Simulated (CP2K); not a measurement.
# C2H5NO (Acetaldoxime): PBE/def2-SVP

Aim: the vertical ionisation energy of C2H5NO (Acetaldoxime) at PBE/def2-SVP, from 2 runs. 

Program for the calculation: CP2K 2026.2.

1 further run of the same task is left out (set aside as unsound or not needed).

## (1) The molecule

The species is C2H5NO (9 atoms), meant as a singlet with charge 0. As SMILES, `C/C=N/O`. The coordinates come from a PBE0-D4/def2-TZVP relaxation. This is one conformer, not always the lowest.

Bond lengths: C1–C2 1.484 Å, C2–N3 1.265 Å, N3–O4 1.386 Å, C1–H5 1.094 Å, C1–H6 1.090 Å, C1–H7 1.094 Å, C2–H8 1.092 Å, O4–H9 0.961 Å. Some angles: C1–C2–N3 120.1°, C2–N3–O4 111.8°, C1–C2–H8 119.8°, N3–C2–H8 120.1°, C2–C1–H5 110.7°, C2–C1–H6 110.4°, C2–C1–H7 110.7°, N3–O4–H9 102.9°, H5–C1–H6 109.0°, H5–C1–H7 107.0°.

## (2) A single-point energy at PBE/def2-SVP

molecule.xyz

```xyz
9

C     -0.999280     0.587920     0.688160
C     -0.158930    -0.219510    -0.230580
N      1.101880    -0.122630    -0.187900
O      1.712900    -0.949740    -1.116540
H     -1.619700    -0.060530     1.313900
H     -0.373670     1.207730     1.329990
H     -1.679180     1.232480     0.123170
H     -0.631750    -0.898110    -0.944170
H      2.647720    -0.777630    -0.976020
```

calc.inp

```
&GLOBAL
  PROJECT calc
  RUN_TYPE ENERGY
  PRINT_LEVEL MEDIUM
&END GLOBAL

&FORCE_EVAL
  METHOD QUICKSTEP
  &DFT
    BASIS_SET_FILE_NAME ./def2_svp.basis
    POTENTIAL_FILE_NAME POTENTIAL
    CHARGE 0
    MULTIPLICITY 1
    &QS
      METHOD GAPW
      EPS_DEFAULT 1.0E-10
    &END QS
    &MGRID
      CUTOFF 280
      REL_CUTOFF 50
      NGRIDS 4
    &END MGRID
    &POISSON
      PERIODIC NONE
      POISSON_SOLVER MULTIPOLE
    &END POISSON
    &SCF
      SCF_GUESS ATOMIC
      EPS_SCF 1.0E-06
      MAX_SCF 30
      &OT ON
        MINIMIZER DIIS
        PRECONDITIONER FULL_ALL
      &END OT
      &OUTER_SCF
        EPS_SCF 1.0E-06
        MAX_SCF 8
      &END OUTER_SCF
    &END SCF
    &XC
      &XC_FUNCTIONAL
        &GGA_X_PBE
        &END GGA_X_PBE
        &GGA_C_PBE
        &END GGA_C_PBE
      &END XC_FUNCTIONAL
    &END XC
    &PRINT
      &MOMENTS
        PERIODIC F
        REFERENCE COM
        MAX_MOMENT 1
      &END MOMENTS
      &MO_CUBES
        NLUMO 3
        NHOMO -1
        WRITE_CUBE F
      &END MO_CUBES
      &LOWDIN ON
      &END LOWDIN
      &HIRSHFELD OFF
      &END HIRSHFELD
    &END PRINT
  &END DFT
  &SUBSYS
    &CELL
      ABC [angstrom] 11.3 9.2 9.4
      PERIODIC NONE
    &END CELL
    &TOPOLOGY
      COORD_FILE_NAME molecule.xyz
      COORD_FILE_FORMAT XYZ
      &CENTER_COORDINATES
      &END CENTER_COORDINATES
    &END TOPOLOGY
    &KIND C
      BASIS_SET def2-SVP
      POTENTIAL ALL
      LEBEDEV_GRID 194
      RADIAL_GRID 100
    &END KIND
    &KIND N
      BASIS_SET def2-SVP
      POTENTIAL ALL
      LEBEDEV_GRID 194
      RADIAL_GRID 100
    &END KIND
    &KIND O
      BASIS_SET def2-SVP
      POTENTIAL ALL
      LEBEDEV_GRID 194
      RADIAL_GRID 100
    &END KIND
    &KIND H
      BASIS_SET def2-SVP
      POTENTIAL ALL
      LEBEDEV_GRID 194
      RADIAL_GRID 100
    &END KIND
  &END SUBSYS
&END FORCE_EVAL
```

The run is started by

```console
$ OMP_NUM_THREADS=1 cp2k.psmp -i calc.inp -o calc.out
```

The program printed:

```text
CP2K| version string:                                       CP2K version 2026.2
[...]
 GLOBAL| Method name                                                        CP2K
[...]
 GLOBAL| Run type                                                         ENERGY
[...]
 DFT| Spin restricted Kohn-Sham (RKS) calculation                            RKS
 DFT| Multiplicity                                                             1
[...]
 DFT| Charge                                                                   0
[...]
 FUNCTIONAL| GGA_X_PBE:
[...]
 FUNCTIONAL| GGA_C_PBE:
[...]
 QS| Method:                                                                GAPW
[...]
 QS| Density cutoff [a.u.]:                                                140.0
[...]
 QS| Relative density cutoff [a.u.]:                                        25.0
[...]
                             - Atoms:                                          9
[...]
                             - Spherical basis functions:                     81
[...]
 Number of electrons:                                                         32
[...]
     1 OT DIIS     0.15E+00    0.9     0.29065376      -196.4768131996 -1.96E+02
[...]
     8 OT DIIS     0.15E+00    0.9     0.00000066      -208.7300781849 -1.85E-09
  *** SCF run converged in     8 steps ***
[...]
  Overlap energy of the core charge distribution:               0.00000581878455
  Self energy of the core charge distribution:               -185.98756000350252
  Core Hamiltonian energy:                                    -25.73586055153732
  Hartree energy:                                              63.92283342525097
  Exchange-correlation energy:                                -11.97460119071977
[...]
                     Mulliken Population Analysis
 #  Atom  Element  Kind  Atomic population                           Net charge
       1     C        1          5.969666                              0.030334
       2     C        1          6.086107                             -0.086107
       3     N        2          7.049688                             -0.049688
       4     O        3          8.184759                             -0.184759
       5     H        4          0.959505                              0.040495
       6     H        4          0.966181                              0.033819
       7     H        4          0.959549                              0.040451
       8     H        4          0.995190                              0.004810
       9     H        4          0.829355                              0.170645
 # Total charge                             32.000000                  0.000000
[...]
  Dipole moment [Debye]
    X= -0.2278295E+00 Y=  0.1132810E+00 Z=  0.1340655E+00  Total=      0.2875976
[...]
 WARNING : did not converge in ot_eigensolver
 number of iterations          299  exceeded maximum
 current gradient / target gradient   9.6771420058693123E-005  /    1.0000000000000001E-005
[...]
 HOMO - LUMO gap [eV] :    5.097140
 ENERGY| Total FORCE_EVAL ( QS ) energy [hartree]           -208.730078184870678
[...]
```

Run time: 38 s. Hardware: 1 thread of Arm Neoverse V1, shared host; peak memory 0.56 GiB.

## (3) The doublet cation

run.inp

```
&GLOBAL
  PROJECT run
  RUN_TYPE ENERGY
  PRINT_LEVEL MEDIUM
&END GLOBAL

&FORCE_EVAL
  METHOD QS
  &DFT
    BASIS_SET_FILE_NAME ./def2_svp.basis
    POTENTIAL_FILE_NAME POTENTIAL
    CHARGE 1
    MULTIPLICITY 2
    UKS T
    &QS
      METHOD GAPW
      EPS_DEFAULT 1.0E-10
    &END QS
    &MGRID
      CUTOFF 280
      REL_CUTOFF 50
      NGRIDS 4
    &END MGRID
    &POISSON
      PERIODIC NONE
      POISSON_SOLVER MULTIPOLE
    &END POISSON
    &SCF
      SCF_GUESS ATOMIC
      EPS_SCF 1.0E-06
      MAX_SCF 50
      &OT
        MINIMIZER CG
        PRECONDITIONER FULL_ALL
      &END OT
      &OUTER_SCF
        EPS_SCF 1.0E-06
        MAX_SCF 5
      &END OUTER_SCF
    &END SCF
    &XC
      &XC_FUNCTIONAL
        &GGA_X_PBE
        &END GGA_X_PBE
        &GGA_C_PBE
        &END GGA_C_PBE
      &END XC_FUNCTIONAL
    &END XC
    &PRINT
      &MOMENTS
        PERIODIC F
        REFERENCE COM
        MAX_MOMENT 1
      &END MOMENTS
      &MO_CUBES
        NLUMO 3
        NHOMO -1
        WRITE_CUBE F
      &END MO_CUBES
      &LOWDIN ON
      &END LOWDIN
      &HIRSHFELD OFF
      &END HIRSHFELD
    &END PRINT
  &END DFT
  &SUBSYS
    &CELL
      ABC 11.3 9.2 9.4
      PERIODIC NONE
    &END CELL
    &COORD
      UNIT bohr
      C     -1.8883655     1.1110078     1.3004339
      C     -0.3003342    -0.4148138    -0.4357330
      N      2.0822514    -0.2317371    -0.3550795
      O      3.2369119    -1.7947485    -2.1099548
      H     -3.0607894    -0.1143851     2.4829112
      H     -0.7061340     2.2822789     2.5133168
      H     -3.1731903     2.3290497     0.2327576
      H     -1.1938345    -1.6971819    -1.7842227
      H      5.0034657    -1.4695077    -1.8444105
    &END COORD
    &TOPOLOGY
      &CENTER_COORDINATES
      &END CENTER_COORDINATES
    &END TOPOLOGY
    &KIND C
      BASIS_SET def2-SVP
      POTENTIAL ALL
      LEBEDEV_GRID 194
      RADIAL_GRID 100
    &END KIND
    &KIND N
      BASIS_SET def2-SVP
      POTENTIAL ALL
      LEBEDEV_GRID 194
      RADIAL_GRID 100
    &END KIND
    &KIND O
      BASIS_SET def2-SVP
      POTENTIAL ALL
      LEBEDEV_GRID 194
      RADIAL_GRID 100
    &END KIND
    &KIND H
      BASIS_SET def2-SVP
      POTENTIAL ALL
      LEBEDEV_GRID 194
      RADIAL_GRID 100
    &END KIND
  &END SUBSYS
&END FORCE_EVAL
```

The run is started by

```console
$ OMP_NUM_THREADS=1 cp2k.psmp -i run.inp -o run.out
```

The program printed:

```text
CP2K| version string:                                       CP2K version 2026.2
[...]
 GLOBAL| Method name                                                        CP2K
[...]
 GLOBAL| Run type                                                         ENERGY
[...]
 DFT| Spin unrestricted (spin-polarized) Kohn-Sham calculation               UKS
 DFT| Multiplicity                                                             2
[...]
 DFT| Charge                                                                   1
[...]
 FUNCTIONAL| GGA_X_PBE:
[...]
 FUNCTIONAL| GGA_C_PBE:
[...]
 QS| Method:                                                                GAPW
[...]
 QS| Density cutoff [a.u.]:                                                140.0
[...]
 QS| Relative density cutoff [a.u.]:                                        25.0
[...]
                             - Atoms:                                          9
[...]
                             - Spherical basis functions:                     81
[...]
 Number of electrons:                                                         16
[...]
     1 OT CG       0.15E+00    1.7     0.18273594      -194.0901776219 -1.94E+02
[...]
    18 OT CG       0.19E+00    1.7     0.00000053      -208.3816136819 -5.00E-10
  *** SCF run converged in    18 steps ***
[...]
  Overlap energy of the core charge distribution:               0.00000581878576
  Self energy of the core charge distribution:               -185.98756000350252
  Core Hamiltonian energy:                                    -26.18753578414679
  Hartree energy:                                              64.37288317148156
  Exchange-correlation energy:                                -11.61076890941129
[...]
                     Mulliken Population Analysis
 #  Atom  Element  Kind  Atomic population (alpha,beta) Net charge  Spin moment
       1     C        1         3.008731     2.990460     0.000809     0.018271
       2     C        1         3.104790     2.851337     0.043873     0.253454
       3     N        2         3.572645     3.352883     0.074472     0.219762
       4     O        3         4.184836     3.748174     0.066990     0.436662
       5     H        4         0.445773     0.398567     0.155660     0.047206
       6     H        4         0.440098     0.441701     0.118201    -0.001603
       7     H        4         0.445781     0.398580     0.155639     0.047201
       8     H        4         0.429683     0.441478     0.128838    -0.011795
       9     H        4         0.367662     0.376820     0.255518    -0.009158
 # Total charge and spin       16.000000    15.000000     1.000000     1.000000
[...]
  Dipole moment [Debye]
    X= -0.5721964E+00 Y= -0.8725172E-01 Z= -0.6580504E-01  Total=      0.5825391
[...]
 WARNING : did not converge in ot_eigensolver
 number of iterations          299  exceeded maximum
 current gradient / target gradient   1.3639147895422496E-005  /    1.0000000000000001E-005
[...]
 WARNING : did not converge in ot_eigensolver
 number of iterations          299  exceeded maximum
 current gradient / target gradient   2.6184972528151234E-005  /    1.0000000000000001E-005
[...]
 HOMO - LUMO gap [eV] :    0.355812
 ENERGY| Total FORCE_EVAL ( QS ) energy [hartree]           -208.381613681904469
[...]
```

It took 3.1 min on 1 thread of Arm Neoverse V1, shared host; peak memory 0.68 GiB.

## (4) What came out

Level: PBE/def2-SVP.

| quantity | value |
| --- | --- |
| singlet C2H5NO: total energy | -208.73008 Eh |
| singlet C2H5NO: dipole moment | 0.29 D |
| singlet C2H5NO: HOMO energy | -5.72 eV |
| singlet C2H5NO: LUMO energy | -0.62 eV |
| singlet C2H5NO: HOMO–LUMO gap | 5.10 eV |
| doublet cation: total energy | -208.38161 Eh |
| doublet cation: HOMO energy (highest over α and β) | -13.55 eV |
| doublet cation: LUMO energy (lowest over α and β) | -13.19 eV |
| doublet cation: ⟨S²⟩ | 0.751 |
| vertical ionisation energy (to the doublet cation) | 9.482 eV |

Removing an electron at fixed nuclei costs 9.48 eV (915 kJ/mol). −ε(HOMO) before ionisation, 5.72 eV, is 3.77 eV below this ionisation energy.
